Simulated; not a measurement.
`Cc1ccno1` + `CC(=N)Cl` → `C/N=C(/C)Cl` + `c1cnoc1` at 700 K and 1 bar (substitution at a C–C bond).

Isolated molecules relaxed with PBE0-D4/def2-TZVP; ΔE leaves out vibrations. CCSD(T)/CBS adds triple-zeta CCSD(T) − MP2 to the extrapolated MP2 energy (def2 sets, frozen cores). Each species was taken in one conformer, which may not be the lowest.

| species | CCSD(T)/CBS energy (Eh) | H − E (kJ/mol) | S (J/(mol·K)) |
| --- | --- | --- | --- |
| `Cc1ccno1` | -285.03494 | 294.1 | 410.9 |
| `CC(=N)Cl` | -592.98219 | 211.3 | 373.1 |
| `C/N=C(/C)Cl` | -632.23577 | 301.5 | 438.1 |
| `c1cnoc1` | -245.76509 | 203.0 | 346.1 |

H − E and S are ideal-gas, rigid-rotor, harmonic terms from PBE0-D4/def2-TZVP, for one conformer and one mirror image of each species. 1 Eh = 2625.50 kJ/mol, R = 8.31446 J/(mol·K).

Question: By hand: ΔE, ΔH, ΔS and ΔG.

Answer: ΔE = (-632.23577) + (-245.76509) − (-285.03494) − (-592.98219) = 0.01627 Eh = 42.7 kJ/mol. Δ(H − E) = 301.5 + 203.0 − 294.1 − 211.3 = -0.9, so ΔH = 41.8 kJ/mol. ΔS = 438.1 + 346.1 − 410.9 − 373.1 = 0.2 J/(mol·K). ΔG = 41.8 − 700 × (0.2)/1000 = 41.7 kJ/mol.

Question: By hand: the equilibrium constant, and the temperature at which ΔG would vanish if ΔH and ΔS stayed fixed.

Answer: log₁₀ K = −ΔG/(RT ln 10) = -3.1. ΔG = 0 at ΔH/ΔS = 209000 K, far beyond where these terms or the molecules hold.

The number of gas molecules stays the same, so ΔS is small and ΔH decides. A doubt of 5 kJ/mol in ΔE shifts log₁₀ K by 0.4 here. Other conformers and mirror images would add mixing entropy, several J/(mol·K) or more a flexible species. These are equilibria of isolated gas molecules and say nothing of rates. Largest T1 diagnostic: 0.016 (customary marks: 0.02 for closed shells, 0.045 for open ones).

Wall-clock times of runs on species here (8 to 11 atoms): PBE0-D4/def2-TZVP relaxation (4 runs), 10 to 41 s each; PBE0-D4/def2-TZVP vibrational analysis (4 runs), 50 s to 3.1 min each. They ran on 2 to 4 threads of various Arm Neoverse and Intel Xeon processors. The hosts were shared, so the times are rough. The program was a development build.
